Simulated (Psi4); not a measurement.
**C3H6O (SMILES CCC=O): wB97X/cc-pVDZ**

What is the vertical ionisation energy of C3H6O at wB97X/cc-pVDZ? 

The calculation is run with Psi4 1.11.

## Step 1: Starting point

C3H6O: 10 atoms, total charge 0, spin state singlet. SMILES: `CCC=O`. The shape is that of a PBE0-D4/def2-TZVP optimisation. This is one conformer, not always the lowest.

Bond lengths: C1–C2 1.524 Å, C2–C3 1.499 Å, C3–O4 1.200 Å, C1–H5 1.091 Å, C1–H6 1.093 Å, C1–H7 1.092 Å, C2–H8 1.091 Å, C2–H9 1.098 Å, C3–H10 1.115 Å. Some angles: C1–C2–C3 111.5°, C2–C3–O4 125.2°, C1–C2–H8 112.1°, C1–C2–H9 109.4°, C3–C2–H8 108.7°, C3–C2–H9 106.9°, C2–C1–H5 110.8°, C2–C1–H6 111.3°, C2–C1–H7 111.1°, C2–C3–H10 114.5°.

## Step 2: Energy and gradient at wB97X/cc-pVDZ

input.in reads:

```
memory 2.2 GB

molecule system {
  0 1
  C     -0.707700     0.551310     0.734520
  C      0.009990    -0.611320     0.059310
  C      0.904630    -0.138160    -1.046290
  O      0.876860    -0.536860    -2.177460
  H     -1.291210     0.203260     1.587990
  H      0.002580     1.297550     1.100060
  H     -1.389300     1.048470     0.041120
  H     -0.687970    -1.346680    -0.344940
  H      0.650120    -1.119310     0.792320
  H      1.632020     0.651720    -0.746620
  symmetry c1
  no_reorient
  no_com
}

set basis cc-pVDZ
set reference rks
set puream true
set e_convergence 1e-09
set d_convergence 1e-08
set scf_type pk
set dft_radial_points 99
set dft_spherical_points 590

E, wfn = gradient('wb97x', return_wfn=True)
oeprop(wfn, 'DIPOLE', 'QUADRUPOLE', 'LOWDIN_CHARGES')
```

The run is started by

```bash
$ psi4 -n 1 input.in input.out
```

input.out (excerpt; [...] marks lines left out):

```text
[...]
  Running in c1 symmetry.
[...]
  Nuclear repulsion =  117.065189229415580
[...]
  Multiplicity = 1
[...]
  Nalpha       = 16
  Nbeta        = 16
[...]
    Number of basis functions: 86
[...]
   @RKS iter   1:  -192.93599712801762   -5.58585e-01   6.75337e-03 ADIIS/DIIS
[...]
   @RKS iter  13:  -193.10021770928893   -3.46745e-12   4.25362e-09 DIIS
[...]
    Orbital Energies [Eh]
    ---------------------
    Doubly Occupied:
       1A    -19.207189     2A    -10.358166     3A    -10.281109
       4A    -10.278759     5A     -1.177833     6A     -0.926131
       7A     -0.788136     8A     -0.694949     9A     -0.596871
      10A     -0.564588    11A     -0.553145    12A     -0.516528
      13A     -0.489770    14A     -0.471137    15A     -0.455129
      16A     -0.351670
[...]
  @RKS Final Energy:  -193.10021770928893
   => Energetics <=
    Nuclear Repulsion Energy =            117.0651892294155800
    One-Electron Energy =                -492.4947257078446228
    Two-Electron Energy =                 201.0765893432295002
    DFT Exchange-Correlation Energy =     -18.7472705740893986
    Empirical Dispersion Energy =           0.0000000000000000
    VV10 Nonlocal Energy =                  0.0000000000000000
    Total Energy =                       -193.1002177092889269
[...]
  -Total Gradient:
     Atom            X                  Y                   Z
    ------   -----------------  -----------------  -----------------
       1       -0.001384283902     0.003164114884     0.001371165996
       2        0.000248574982    -0.002960408898    -0.002107499546
       3        0.000024111711    -0.001586065043    -0.003852467339
       4        0.000550416756     0.004209288819     0.010128811395
       5        0.003176117568     0.001592732877    -0.004539352901
       6       -0.003852695857    -0.004090981085    -0.002060197304
       7        0.003776658243    -0.002869978406     0.003695503828
       8        0.003411614445     0.003779705548     0.002653654222
       9       -0.002739521665     0.002537701712    -0.003236986848
      10       -0.003220771776    -0.003794361152    -0.002127182097
[...]
 Multipole Moments:
 ------------------------------------------------------------------------------------
     Multipole            Electronic (a.u.)      Nuclear  (a.u.)        Total (a.u.)
 ------------------------------------------------------------------------------------
 L = 1.  Multiply by 2.5417464519 to convert [e a0] to [Debye]
 Dipole X            :        -13.7115282           13.5543252           -0.1572030
 Dipole Y            :          9.2083405           -8.9741015            0.2342390
 Dipole Z            :         32.2037570          -31.1890037            1.0147532
 Magnitude           :                                                    1.0532354
 L = 2.  Multiply by 1.3450342976 to convert [e a0^2] to [Debye ang]
 Quadrupole XX       :        -94.0169130           75.7910917          -18.2258213
 Quadrupole XY       :         26.6675879          -26.2361096            0.4314783
[...]
```

Wall time 45 s (1 thread of AMD EPYC 7R43 (Zen 3), shared host); peak memory 1.1 GiB.

## Step 3: The doublet cation: a single-point energy at U-wB97X/cc-pVDZ

job.json reads:

```json
{
  "schema_name": "qcschema_input",
  "schema_version": 1,
  "molecule": {
    "schema_name": "qcschema_molecule",
    "schema_version": 2,
    "symbols": ["C", "C", "C", "O", "H", "H", "H", "H", "H", "H"],
    "geometry": [-1.33735918, 1.04182491, 1.38804163, 0.01887836, -1.15522737, 0.11207966, 1.70950294, -0.26108456, -1.97720155, 1.65702525, -1.01451837, -4.11480305, -2.44003327, 0.38410573, 3.00086619, 0.00487549, 2.45201413, 2.07881212, -2.6253965, 1.98132115, 0.07770554, -1.30007488, -2.54485638, -0.65184213, 1.22854875, -2.11518935, 1.4972678, 3.08407083, 1.23157231, -1.41090732],
    "molecular_charge": 1,
    "molecular_multiplicity": 2,
    "fix_symmetry": "c1",
    "fix_com": true,
    "fix_orientation": true
  },
  "driver": "energy",
  "model": {
    "method": "wb97x",
    "basis": "cc-pVDZ"
  },
  "keywords": {
    "reference": "uks",
    "puream": true,
    "e_convergence": 1e-09,
    "d_convergence": 1e-08,
    "scf_type": "pk",
    "dft_radial_points": 99,
    "dft_spherical_points": 590,
    "maxiter": 100,
    "scf_properties": ["DIPOLE", "MULLIKEN_CHARGES", "QUADRUPOLE"]
  }
}
```

The run is started by

```bash
$ psi4 --qcschema job.json -n 1 --memory 2200MB
```

stdout (excerpt; [...] marks lines left out):

```text
[...]
  Running in c1 symmetry.
[...]
  Nuclear repulsion =  117.065189277501304
[...]
  Multiplicity = 2
[...]
  Nalpha       = 16
  Nbeta        = 15
[...]
    Number of basis functions: 86
[...]
   @UKS iter   1:  -192.63377395587563   -2.56362e-01   4.94424e-03 ADIIS/DIIS
[...]
   @UKS iter  16:  -192.73960721412286   -5.59908e-12   8.03259e-09 DIIS
[...]
   @S^2 Observed:                7.582131890E-01
[...]
  @UKS Final Energy:  -192.73960721412286
   => Energetics <=
    Nuclear Repulsion Energy =            117.0651892775013039
    One-Electron Energy =                -483.6534916983076755
    Two-Electron Energy =                 192.3961148040292812
    DFT Exchange-Correlation Energy =     -18.5474195973457654
    Empirical Dispersion Energy =           0.0000000000000000
    VV10 Nonlocal Energy =                  0.0000000000000000
    Total Energy =                       -192.7396072141228558
  UHF NO Occupations:
  HONO-2 :   14  A 1.9983747
  HONO-1 :   15  A 1.9982989
[...]
 Multipole Moments:
 ------------------------------------------------------------------------------------
     Multipole            Electronic (a.u.)      Nuclear  (a.u.)        Total (a.u.)
 ------------------------------------------------------------------------------------
 L = 1.  Multiply by 2.5417464519 to convert [e a0] to [Debye]
 Dipole X            :        -12.5417035           13.5543251            1.0126217
 Dipole Y            :          8.8227940           -8.9741015           -0.1513075
 Dipole Z            :         30.4204562          -31.1890038           -0.7685475
 Magnitude           :                                                    1.2802195
 L = 2.  Multiply by 1.3450342976 to convert [e a0^2] to [Debye ang]
 Quadrupole XX       :        -87.9234006           75.7910916          -12.1323091
 Quadrupole XY       :         26.6599215          -26.2361096            0.4238119
[...]
```

The result, in JSON:

```text
{
 "driver": "energy",
 "model": {
  "method": "wb97x",
  "basis": "cc-pVDZ"
 },
 "success": true,
 "return_result": -192.73960721412286,
 "properties": {
  "calcinfo_nbasis": 86,
  "calcinfo_nmo": 86,
  "calcinfo_nalpha": 16,
  "calcinfo_nbeta": 15,
  "calcinfo_natom": 10,
  "nuclear_repulsion_energy": 117.0651892775013,
  "return_energy": -192.73960721412286,
  "scf_one_electron_energy": -483.6534916983077,
  "scf_two_electron_energy": 192.39611480402928,
  "scf_xc_energy": -18.547419597345765,
  "scf_dipole_moment": [1.012621673674646, -0.15130748127339722, -0.7685475302622393],
  "scf_total_energy": -192.73960721412286,
  "scf_iterations": 16
 }
}
```

Run time: 56 s. Hardware: 1 thread of AMD EPYC 7R43 (Zen 3), shared host; peak memory 1.1 GiB.

## Step 4: Results

Level: wB97X/cc-pVDZ.

| quantity | value |
| --- | --- |
| singlet C3H6O: total energy | -193.10022 Eh |
| singlet C3H6O: dipole moment | 2.68 D |
| singlet C3H6O: HOMO energy | -9.57 eV |
| singlet C3H6O: LUMO energy | 2.04 eV |
| singlet C3H6O: HOMO–LUMO gap | 11.61 eV |
| singlet C3H6O: largest force on an atom | 0.565 eV/Å |
| doublet cation: total energy | -192.73961 Eh |
| doublet cation: HOMO energy (highest over α and β) | -18.21 eV |
| doublet cation: LUMO energy (lowest over α and β) | -10.01 eV |
| doublet cation: ⟨S²⟩ | 0.758 |
| vertical ionisation energy (to the doublet cation) | 9.813 eV |

The vertical ionisation energy comes to 9.81 eV (226 kcal/mol). The largest force (singlet C3H6O) is 0.56 eV/Å: the shape isn't a stationary point for this species at this level. The negative HOMO energy of the first species, 9.57 eV, lies 0.24 eV below that difference.
